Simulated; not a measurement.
# One shape, several levels: [CF3]− (SMILES F[C-](F)F)

Wanted: a comparison of 6 runs (UHF/STO-3G, UB3LYP/STO-3G, UPBE0/STO-3G, r2SCAN0/STO-3G, CCSDT/STO-3G, CCSD/STO-3G) of [CF3]−. 

The results are computed with an electronic-structure code.

4 further runs of the same task are left out: 4 that didn't finish.

**1. The system as given**

The species is [CF3]− (4 atoms), meant as a singlet with charge -1. SMILES: `F[C-](F)F`. The F4–C2 distance was set to 2.839 Å, away from the relaxed value. At this shape a bond of the SMILES string is far longer than usual.

Bond lengths: F1–C2 1.420 Å, C2–F3 1.420 Å. Angles: F1–C2–F3 100.0°.

**2. A single-point energy at UHF/STO-3G (run 1)**

job.yaml

```yaml
basis:
  gaussian: {orbitals: STO-3G}
crystal:
  periodic: [false, false, false]
  atoms:
    - {symbol: F, position_ang: [-1.907503, -1.157806, -0.005402]}
    - {symbol: C, position_ang: [-0.752103, -1.297106, -0.818802]}
    - {symbol: F, position_ang: [-0.015203, -2.231006, -0.043602]}
    - {symbol: F, position_ang: [0.618700, 1.096100, -0.144200]}
accuracy: high
magnetization: {spin_polarized: true, initial_magnetization: 0}
hamiltonian: {xc: hf}
total_charge: -1
```

Run with:

```sh
$ dft run job.yaml --threads 1 --pin off --max-ram 2610MiB --events-out events.jsonl --progress --plain --runs-dir runs
```

Output:

```text
Warning: RAYON_NUM_THREADS=1 ignored (pool sized by the plan → 1); use --threads N
Functional definition: HF
  name "HF"
  exchange = exact_x
  correlation = 0
337 factors; integrals over basis functions are off by at most 3.6e-8 eV
mean field evaluation 1: about -9005.3355 eV, gradient 1.5e1 eV
mean field evaluation 2: about -9005.4358 eV, gradient 1.5e1 eV
mean field evaluation 4: about -9008.0668 eV, gradient 3.8e0 eV
mean field evaluation 8: about -9008.5786 eV, gradient 5.8e-4 eV
mean field evaluation 16: about -9008.5754 eV, gradient 1.3e-3 eV
mean field evaluation 32: about -9012.1474 eV, gradient 2.7e0 eV
mean field evaluation 64: about -9012.1539 eV, gradient 1.8e-1 eV
mean field evaluation 96: about -9007.1454 eV, gradient 1.2e0 eV
mean field evaluation 128: about -9008.5754 eV, gradient 9.9e-9 eV
mean field -9012.23798017 eV, -331.1936370570 hartree, gradient 1.3e-8 eV, S^2 0.992212; 5 other end points of the search recorded, 0 dependent functions left out
reference -9012.23798017 eV, -331.1936370570 hartree; 17, 17 occupied and 3, 3 virtual orbitals, 337 factors
Total energy: -9012.23798017 eV, -331.1936370570 hartree
```

Wall time 0.26 s (1 thread of Arm Neoverse V2, shared host).

**3. A single-point energy at UB3LYP/STO-3G (run 2)**

molecule.yaml

```yaml
crystal:
  periodic: [false, false, false]
  atoms:
    - {symbol: F, position_ang: [-1.907503, -1.157806, -0.005402]}
    - {symbol: C, position_ang: [-0.752103, -1.297106, -0.818802]}
    - {symbol: F, position_ang: [-0.015203, -2.231006, -0.043602]}
    - {symbol: F, position_ang: [0.618700, 1.096100, -0.144200]}
basis:
  gaussian: {orbitals: STO-3G}
accuracy: high
magnetization: {spin_polarized: true}
hamiltonian: {xc: {name: B3LYP}}
total_charge: -1
```

Run with:

```sh
$ dft run molecule.yaml --threads 1 --pin off --max-ram 2610MiB --events-out events.jsonl --progress --plain --runs-dir runs
```

Output:

```text
Warning: RAYON_NUM_THREADS=1 ignored (pool sized by the plan → 1); use --threads N
Functional definition: B3LYP
  name "B3LYP"
  parameter a0 = 0.2
  parameter ax = 0.72
  parameter ac = 0.81
  exchange = (1 - a0 - ax)*slater_x + ax*b88_x + a0*exact_x
  correlation = (1 - ac)*vwn_rpa_c + ac*lyp_c
337 factors; integrals over basis functions are off by at most 3.6e-8 eV
mean field evaluation 1: about -9041.0475 eV, gradient 9.8e0 eV
mean field evaluation 2: about -8595.7411 eV, gradient 2.6e1 eV
mean field evaluation 4: about -9041.3827 eV, gradient 7.8e0 eV
mean field evaluation 8: about -9041.3607 eV, gradient 7.8e0 eV
mean field evaluation 16: about -9045.6928 eV, gradient 4.6e-8 eV
mean field evaluation 32: about -9041.0445 eV, gradient 9.0e0 eV
mean field -9046.31861705 eV, -332.4460773616 hartree, gradient 1.1e-8 eV, S^2 0.590739; 4 other end points of the search recorded, 0 dependent functions left out
reference -9046.31863360 eV, -332.4460779698 hartree; 17, 17 occupied and 3, 3 virtual orbitals, 337 factors
Total energy: -9046.31863360 eV, -332.4460779698 hartree
```

Run time: 3.3 s. Hardware: 1 thread of Arm Neoverse V2, shared host; peak memory 0.12 GiB.

Runs 3 to 5 aren't shown in full; the table further down has their settings and results.

**4. A single-point energy at CCSD/STO-3G (run 6)**

molecule.yaml, as its differences from that of step 3:

```diff
@@ -10,4 +10,4 @@
 accuracy: high
-magnetization: {spin_polarized: true}
-hamiltonian: {xc: {name: B3LYP}}
+correlation: {method: ccsd, frozen_orbitals: {C: 1, F: 1}}
+scf: {omitted_lower_state_checks: [cluster_reference, increment]}
 total_charge: -1
```

Run with:

```sh
$ dft run molecule.yaml --threads 1 --pin off --max-ram 2610MiB --events-out events.jsonl --progress --plain --runs-dir runs
```

Output:

```text
Warning: RAYON_NUM_THREADS=1 ignored (pool sized by the plan → 1); use --threads N
[... 11 lines left out ...]
4 core orbitals not correlated: weight in the atoms' cores, before any rotation towards them, 1.000 or more for the frozen orbitals, at most 0.000 for the correlated occupied ones
[... 50 lines left out ...]
WARN: these amplitudes may be one of several solutions (largest doubles amplitude 0.95, level shift 7.27 eV)
Total energy: -9014.05980429 eV, -331.2605878584 hartree
Checks for a lower state left out: cluster_reference, increment
```

Wall time 0.26 s (1 thread of Arm Neoverse V2, shared host).

**5. Overview of the runs**

| run | level | frozen core orbitals | energy (Eh) | wall time |
| --- | --- | --- | --- | --- |
| 1 | UHF/STO-3G | – | -331.193637 | 0.26 s |
| 2 | UB3LYP/STO-3G | – | -332.446078 | 3.3 s |
| 3 | UPBE0/STO-3G | – | -332.189627 | 2.7 s |
| 4 | r2SCAN0/STO-3G | – | -332.332680 | 2.5 s |
| 5 | CCSDT/STO-3G | 4 | -331.268847 | 0.78 s |
| 6 | CCSD/STO-3G | 4 | -331.260588 | 0.26 s |

**6. Outcome**

```
                                          quantity          value
                               run 6: total energy  -331.26059 Eh
run 6: correlation energy (4 core orbitals frozen)     -201.5 mEh
                              run 6: T1 diagnostic          0.108
```

In words: Below the UHF energy at the same shape and in the same basis (STO-3G): CCSDT -75.2 mEh; CCSD -67.0 mEh. Some of these start from another determinant than that one, so these aren't their correlation energies. Totals of different functionals can't be ranked against each other. In run 6 the T1 diagnostic is large, so a single reference may not serve. In runs 5, 6 the log says that unrestricted orbitals would lower the reference, so the values rest on an unstable closed-shell determinant (other closed-shell runs at this shape may share the fault). In runs 1, 2, 3, 4, 5, 6 the basis is minimal, so the values are rough. Spin contamination of the reference: run 1 ⟨S²⟩ = 0.99, run 3 ⟨S²⟩ = 0.62, run 2 ⟨S²⟩ = 0.59. Where it is this large, the reference is a mixture of spin states, and values that rest on it are in doubt. All runs together took 9.8 s, the longest 3.3 s.
